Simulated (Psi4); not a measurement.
Pair of molecules, SMILES C with SMILES CC (the first has 5 atoms); geometry from B3LYP-D3(BJ)/def2-TZVP, rigid monomers moved along the line of their centres of mass till C1···H9 is 4.20 Å.
(charge 0, multiplicity 1):
```xyz
13

C     -0.028     0.023     0.129
H     -0.985    -0.496     0.093
H      0.267     0.311    -0.879
H     -0.119     0.912     0.751
H      0.727    -0.638     0.554
C     -0.382    -0.667     5.153
C      0.445     0.615     5.127
H      0.215    -1.517     5.491
H     -0.769    -0.909     4.162
H     -1.235    -0.576     5.828
H      0.831     0.859     6.119
H     -0.151     1.464     4.787
H      1.299     0.523     4.454
```

Computed with SAPT0/jun-cc-pV(D+d)Z in Psi4 1.11.

Task: Give the four SAPT terms and the total, and say what mostly holds the pair together.

Result: electrostatics 0.0, exchange 0.1, induction 0.0, dispersion -0.7, total -0.7 kJ/mol; the largest attraction is dispersion.
